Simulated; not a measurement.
Job for the program: R-CCSD(T)/aug-cc-pV(D+d)Z on C2H6 (SMILES CC). Files ending in .json are basis or fitting sets from the Basis Set Exchange.

Input:
```yaml
crystal:
  periodic: [false, false, false]
  atoms:
    - {symbol: C, position_ang: [0.74123171, 0.34103940, 4.30954020]}
    - {symbol: C, position_ang: [-0.60887348, -0.35674340, 4.44465911]}
    - {symbol: H, position_ang: [1.06351248, 0.38570690, 3.26780942]}
    - {symbol: H, position_ang: [1.51610441, -0.17584861, 4.87940635]}
    - {symbol: H, position_ang: [0.69153905, 1.36849079, 4.67465788]}
    - {symbol: H, position_ang: [-1.37381332, 0.15316069, 3.85673849]}
    - {symbol: H, position_ang: [-0.94414718, -0.37544933, 5.48350042]}
    - {symbol: H, position_ang: [-0.55886005, -1.39206812, 4.09986952]}
basis:
  gaussian:
    orbitals: aug-cc-pV_D+d_Z.json
magnetization: {spin_polarized: false}
correlation: {method: ccsd_t, electrons: outside_noble_gas}
scf: {lower_state_search: off}
```

Q: What total energy does the run end on?

A: -79.5971 hartree (reference determinant -79.2373, T1 diagnostic 0.007).
